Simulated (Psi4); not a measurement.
# C2H5B (SMILES B[C]C) at ROSOS-MP2/2ZaPa-NR (density fitting)

What is the energy difference between two shapes of C2H5B at ROSOS-MP2/2ZaPa-NR (density fitting)? 

The calculation is run with Psi4 1.11.

3 further runs of the same task are left out: 2 for a known fault of the program, 1 that didn't finish.

**1. Starting point**

C2H5B: 8 atoms, total charge 0, spin state triplet. As SMILES, `B[C]C`. The coordinates come from a GFN2-xTB relaxation.

Bond lengths: B1–C2 1.465 Å, C2–C3 1.439 Å, B1–H4 1.176 Å, B1–H5 1.183 Å, C3–H6 1.100 Å, C3–H7 1.096 Å, C3–H8 1.096 Å. Angles: B1–C2–C3 151.7°, C2–B1–H4 121.6°, C2–B1–H5 120.4°, C2–C3–H6 113.0°, C2–C3–H7 109.6°, C2–C3–H8 111.2°, H4–B1–H5 118.0°, H6–C3–H7 107.7°, H6–C3–H8 108.2°, H7–C3–H8 106.8°.

**2. The energy at ROSOS-MP2/2ZaPa-NR (density fitting)**

Input file input.in:

```
memory 1600 mb

molecule geom {
  0 3
  B     -1.72817344     1.66785338    -1.79023204
  C     -0.39174023    -0.41131779    -0.54110418
  C      1.30468581    -1.37029710     1.35461238
  H     -3.07537809     1.31188567    -3.52142904
  H     -1.47676427     3.76837845    -1.06852674
  H      1.67665950    -0.00680301     2.87803399
  H      3.12025909    -1.85017416     0.48188016
  H      0.57045163    -3.10948765     2.20672768
  units au
}

set {
  reference rohf
  freeze_core true
  mp2_type df
}

energy("sos-mp2/2ZaPa-NR")
print_variables()
```

Started as:

```console
psi4 -i input.in -o input.out -n 1
```

input.out:

```text
[...]
  Running in c1 symmetry.
[...]
  Nuclear repulsion =   56.276453647257775
[...]
  Multiplicity = 3
[...]
  Nalpha       = 12
  Nbeta        = 10
[...]
    Number of basis functions: 84
[...]
   @ROHF iter   1:  -103.10656716051523   -9.52226e-01   3.30058e-03 DIIS
[...]
   @ROHF iter  15:  -103.23186990058824   -1.73372e-12   4.80184e-09 DIIS
[...]
    Orbital Energies [Eh]
    ---------------------
    Doubly Occupied:
       1A    -11.244393     2A    -11.236712     3A     -7.591017
       4A     -1.031786     5A     -0.817954     6A     -0.646100
       7A     -0.582190     8A     -0.579935     9A     -0.529032
      10A     -0.486491
    Singly Occupied:
      11A     -0.147674    12A     -0.105350
[...]
  @ROHF Final Energy:  -103.23186990058824
   => Energetics <=
    Nuclear Repulsion Energy =             56.2764536472577745
    One-Electron Energy =                -248.7477066008601128
    Two-Electron Energy =                  89.2393830530141088
    Total Energy =                       -103.2318699005882365
[...]
 Multipole Moments:
 ------------------------------------------------------------------------------------
     Multipole            Electronic (a.u.)      Nuclear  (a.u.)        Total (a.u.)
 ------------------------------------------------------------------------------------
 L = 1.  Multiply by 2.5417464519 to convert [e a0] to [Debye]
 Dipole X            :         -1.2463189            1.6341820            0.3878631
 Dipole Y            :          0.3531943           -0.6420239           -0.2888296
 Dipole Z            :         -1.4323517            1.8301451            0.3977933
 Magnitude           :                                                    0.6261787
[...]
	SCS-MP2 Total Energy (a.u.)        :  -103.55900371197065
	SOS-MP2 Total Energy (a.u.)        :  -103.55713264622068
	SCSN-MP2 Total Energy (a.u.)       :  -103.35812035357461
[...]
	SOS-PI-MP2 Total Energy (a.u.)     :  -103.58215285742317
[...]
	MP2 Total Energy (a.u.)            :  -103.55539281107683
[...]
```

It took 11 s on 1 thread of AMD EPYC 7B13 (Zen 3), shared host; peak memory 0.52 GiB.

**3. The distorted shape at the same level**

Input file input.in:

```
memory 1.6 GB

molecule m {
  0 3
  B     -1.76861358     1.66076124    -1.82676045
  C     -0.40359070    -0.41860268    -0.52555740
  C      1.35350122    -1.41470378     1.29126120
  H     -3.06708219     1.32713954    -3.48135173
  H     -1.46331320     3.72971655    -1.05002065
  H      1.65755059     0.01813003     2.89335211
  H      3.16749846    -1.84557834     0.47286617
  H      0.55056037    -3.17054848     2.17648262
  units bohr
}

set reference rohf
set freeze_core true
set mp2_type df

energy('sos-mp2/2ZaPa-NR')
print_variables()
```

Started as:

```console
psi4 -i input.in -o input.out -n 1
```

input.out:

```text
[...]
  Running in c1 symmetry.
[...]
  Nuclear repulsion =   56.009107950883980
[...]
  Multiplicity = 3
[...]
  Nalpha       = 12
  Nbeta        = 10
[...]
    Number of basis functions: 84
[...]
   @ROHF iter   1:  -103.10324031408808   -9.81663e-01   3.25300e-03 DIIS
[...]
   @ROHF iter  16:  -103.22657066156390   -2.95586e-12   5.01534e-09 DIIS
[...]
    Orbital Energies [Eh]
    ---------------------
    Doubly Occupied:
       1A    -11.250276     2A    -11.235020     3A     -7.590476
       4A     -1.026890     5A     -0.811900     6A     -0.648240
       7A     -0.583871     8A     -0.568334     9A     -0.526231
      10A     -0.495935
    Singly Occupied:
      11A     -0.144736    12A     -0.098905
[...]
  @ROHF Final Energy:  -103.22657066156390
   => Energetics <=
    Nuclear Repulsion Energy =             56.0091079508839798
    One-Electron Energy =                -248.2321907701459338
    Two-Electron Energy =                  88.9965121576980351
    Total Energy =                       -103.2265706615639118
[...]
 Multipole Moments:
 ------------------------------------------------------------------------------------
     Multipole            Electronic (a.u.)      Nuclear  (a.u.)        Total (a.u.)
 ------------------------------------------------------------------------------------
 L = 1.  Multiply by 2.5417464519 to convert [e a0] to [Debye]
 Dipole X            :         -1.3177787            1.6680559            0.3502772
 Dipole Y            :          0.3560575           -0.6285138           -0.2724563
 Dipole Z            :         -1.5868232            1.9121837            0.3253605
 Magnitude           :                                                    0.5502599
[...]
	SCS-MP2 Total Energy (a.u.)        :  -103.55480661540851
	SOS-MP2 Total Energy (a.u.)        :  -103.55282411781931
	SCSN-MP2 Total Energy (a.u.)       :  -103.35309463652878
[...]
	SOS-PI-MP2 Total Energy (a.u.)     :  -103.57792053753127
[...]
	MP2 Total Energy (a.u.)            :  -103.55108342909850
[...]
```

It took 11 s on 1 thread of AMD EPYC 7B13 (Zen 3), shared host; peak memory 0.52 GiB.

**4. Results**


| quantity | value |
| --- | --- |
| first shape: total energy | -103.55713 Eh |
| first shape: correlation energy (3 core orbitals frozen) | -325.3 mEh |
| distorted shape: total energy | -103.55282 Eh |
| distorted shape: correlation energy (3 core orbitals frozen) | -326.3 mEh |
| energy change with the atoms displaced | 0.117 eV |

What this shows: With the atoms displaced the energy rises by 0.12 eV (2.7 kcal/mol). The first shape isn't relaxed at this level, so the change isn't measured from a minimum.
